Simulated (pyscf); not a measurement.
# Four-centre exchange: H₃C–Al(CH₃)–Cl + hydrogen (H₂) → H₃C–Al(CH₃)–Cl + hydrogen (H₂)

Gas phase, singlet surface, charge 0. Bonds broken: C1–H11, H5–H12. Bonds formed: C1–H5, H11–H12. PySCF, gas phase, ωB97X-D3(BJ)/def2-SVP geometries.

Transition state (Å):

```xyz
12

C      0.4149     0.0320     0.7331
Al    -0.6813     0.4966    -0.8085
C     -1.3036     2.2800    -1.2678
Cl    -1.2200    -1.0998    -2.0882
H      0.6551    -0.4563     2.3287
H      0.6984     0.8340     1.4059
H      0.6888    -1.0115     0.8426
H     -0.8228     2.6295    -2.1982
H     -1.0884     3.0224    -0.4820
H     -2.3905     2.2865    -1.4564
H      1.8785    -0.2186     1.5311
H      1.6442    -0.4990     2.4609
```

One imaginary mode, 2177i cm⁻¹; descent along it reached the two sides named.

```
bond     change  reactant side (Å)  saddle  product side
-------  ------  -----------------  ------  ------------
C1–H11   breaks              1.104   1.686           3.8
H5–H12   breaks              0.760   0.999           2.8
C1–H5     forms                3.8   1.686         1.105
H11–H12   forms                2.7   0.999         0.760
```

Electronic energies relative to the separated reactants (kcal/mol):

| level | barrier | reaction energy | reverse barrier |
|---|---|---|---|
| ωB97X-D3(BJ)/def2-TZVP | 118.1 | 0.0 | 118.1 |
| PBE/def2-TZVP | 104.1 | 0.0 | 104.1 |
| r²SCAN/def2-TZVP | 110.3 | 0.0 | 110.3 |
| B3LYP-D3(BJ)/def2-TZVP | 112.2 | 0.0 | 112.2 |
| PBE0-D3(BJ)/def2-TZVP | 110.9 | 0.0 | 110.9 |
| M06-2X/def2-TZVP | 118.0 | 0.0 | 118.0 |
| ωB97M-D3(BJ)/def2-TZVP | 114.0 | 0.0 | 114.0 |
| HF/def2-TZVP | 141.7 | 0.0 | 141.7 |

With ωB97M-D3(BJ)/def2-TZVP energies and thermal terms (ideal gas, 1 atm, RRHO with modes under 100 cm⁻¹ raised to 100, one conformer, R ln 2 for chiral ones without a mode under 150 cm⁻¹), in kcal/mol:

| T (K) | ΔH‡ | ΔG‡ | ΔH | ΔG |
|---|---|---|---|---|
| 298 | 112.5 | 121.0 | 0.0 | 0.0 |
| 600 | 111.8 | 129.9 | 0.0 | 0.0 |
| 900 | 111.9 | 138.9 | 0.0 | 0.0 |
| 1200 | 112.4 | 147.9 | 0.0 | 0.0 |

From the product side, CH₃• + [H₃C–Al–Cl]• + H₂ lies, by one bond made or cut, 26.4 kcal/mol under this saddle at ωB97M-D3(BJ)/def2-TZVP. The same reactants have a lower exit, to CH₃• + [H₃C–Al–Cl]• + H₂ (no saddle counted: cutting one bond costs +87.7 kcal/mol at ωB97M-D3(BJ)/def2-TZVP, against +114.0 kcal/mol here). This is the saddle that the search found; another between the same sides may lie lower.
